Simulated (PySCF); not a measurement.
**doublet [NH4]2+ at 4 levels**

We compute a comparison of 4 runs (U-r2SCAN/def2-TZVPP, U-revPBE/def2-TZVPP, UM06-L/def2-TZVPP, UPBE/def2-TZVPP) of doublet [NH4]2+. Input form: a Python script.

Program for the calculation: PySCF 2.14.0.

1 further run of the same task is left out (set aside as unsound or not needed).

## Step 1: The molecule

[NH4]2+ has 5 atoms, charge +2, and is taken as a doublet. As SMILES of the parent species, `[NH4+]`. The shape is that of a PBE0-D4/def2-TZVP optimisation. That shape belongs to the parent species and isn't relaxed for this state.

Bond lengths: N1–H2 1.024 Å, N1–H3 1.024 Å, N1–H4 1.024 Å, N1–H5 1.024 Å. Angles: H2–N1–H3 109.5°, H2–N1–H4 109.5°, H2–N1–H5 109.5°, H3–N1–H4 109.5°, H3–N1–H5 109.5°, H4–N1–H5 109.5°.

## Step 2: A single-point energy at U-r2SCAN/def2-TZVPP (run 1)

Contents of job.py:

```python
from pyscf import gto, dft

mol = gto.M(
    atom=[
    ('N', (0.000010, 0.000010, -0.000000)),
    ('H', (0.453330, -0.447860, 0.801010)),
    ('H', (-0.972430, 0.216180, 0.235210)),
    ('H', (0.023940, -0.633460, -0.803650)),
    ('H', (0.495160, 0.865130, -0.232580)),
],
    charge=2,
    verbose=3,
    basis='def2-tzvpp',
    max_memory=1860,
    spin=1,
)

mf = dft.UKS(mol)
mf.xc = 'r2scan'
mf.conv_tol = 1e-10
mf.grids.level = 5
mf.kernel()
if not mf.converged:
    mf = mf.newton().run(mf.mo_coeff, mf.mo_occ)

e_tot = mf.e_tot
print('Final energy', e_tot)
```

On the command line:

```
OMP_NUM_THREADS=1 python job.py
```

What it wrote:

```text
WARN: HOMO -0.521316162348763 >= LUMO -0.521316162348761

converged SCF energy = -55.9185537416276  <S^2> = 0.75292121  2S+1 = 2.0029191
Final energy -55.91855374162763
```

Run time: 43 s. Hardware: 1 thread of Arm Neoverse V2, shared host; peak memory 0.48 GiB.

## Step 3: A single-point energy at U-revPBE/def2-TZVPP (run 2)

Contents of job.py:

```python
from pyscf import gto, dft

mol = gto.M(
    atom='''
N        0.000010       0.000010       0.000000
H        0.453330      -0.447860       0.801010
H       -0.972430       0.216180       0.235210
H        0.023940      -0.633460      -0.803650
H        0.495160       0.865130      -0.232580
''',
    basis='def2-tzvpp',
    charge=2,
    spin=1,
    verbose=4,
    max_memory=1860,
)

mf = dft.UKS(mol)
mf.xc = 'revpbe'
mf.conv_tol = 1e-10
mf.grids.level = 5
mf.kernel()
if not mf.converged:
    mf = mf.newton().run(mf.mo_coeff, mf.mo_occ)

energy = mf.e_tot
print(f'total energy: {energy:.8f} hartree')
```

On the command line:

```
OMP_NUM_THREADS=1 python job.py
```

What it wrote:

```text
PySCF version 2.14.0

[... 55 lines left out ...]
WARN: beta  nocc = 4  HOMO -0.501423927295199 >= LUMO -0.501419262191885
[... 1 line left out ...]
WARN: HOMO -0.501419262191884 >= LUMO -0.501419262191885
[... 54 lines left out ...]
converged SCF energy = -55.9380159309921  <S^2> = 0.75161244  2S+1 = 2.0016118
total energy: -55.93801593 hartree
```

It took 13 s on 1 thread of Arm Neoverse V2, shared host; peak memory 0.42 GiB.

Run 3 isn't shown in full; the table further down has it.

## Step 4: The energy at UPBE/def2-TZVPP (run 4)

Contents of mol.xyz:

```xyz
5
H4N
N      0.000010     0.000010     0.000000
H      0.453330    -0.447860     0.801010
H     -0.972430     0.216180     0.235210
H      0.023940    -0.633460    -0.803650
H      0.495160     0.865130    -0.232580
```

Contents of job.py:

```python
from pyscf import gto, dft

molecule = gto.M(
    atom='mol.xyz',
    max_memory=1860,
    spin=1,
    basis='def2-tzvpp',
    charge=2,
    verbose=4,
)

mf = dft.UKS(molecule)
mf.xc = 'pbe'
mf.conv_tol = 1e-10
mf.grids.level = 5
mf.kernel()
if not mf.converged:
    mf = mf.newton().run(mf.mo_coeff, mf.mo_occ)

etot = mf.e_tot
print('E = %.10f Eh' % etot)
```

On the command line:

```
OMP_NUM_THREADS=1 python job.py
```

What it wrote:

```text
PySCF version 2.14.0

[... 56 lines left out ...]
WARN: beta  nocc = 4  HOMO -0.501983433740568 >= LUMO -0.501978783256893
[... 1 line left out ...]
WARN: HOMO -0.501978783256894 >= LUMO -0.501978783256893
[... 54 lines left out ...]
converged SCF energy = -55.877709935445  <S^2> = 0.75150862  2S+1 = 2.0015081
E = -55.8777099354 Eh
```

It took 13 s on 1 thread of Arm Neoverse V2, shared host; peak memory 0.42 GiB.

## Step 5: All runs side by side

```
run                level  energy (Eh)  HOMO energy (eV)  LUMO energy (eV)   ⟨S²⟩  wall time
  1  U-r2SCAN/def2-TZVPP   -55.918554            -32.80            -31.24  0.753       43 s
  2  U-revPBE/def2-TZVPP   -55.938016            -32.43            -31.71  0.752       13 s
  3    UM06-L/def2-TZVPP   -55.946459            -32.66            -31.05  0.752       41 s
  4      UPBE/def2-TZVPP   -55.877710            -32.41            -31.78  0.752       13 s
```

## Step 6: What came out

| quantity | value |
| --- | --- |
| run 4: total energy | -55.87771 Eh |
| run 4: HOMO energy (highest over α and β) | -32.41 eV |
| run 4: LUMO energy (lowest over α and β) | -31.78 eV |
| run 4: ⟨S²⟩ | 0.752 |

**Reading.** Totals of different functionals can't be ranked against each other. All runs together took 1.8 min, the longest 43 s.
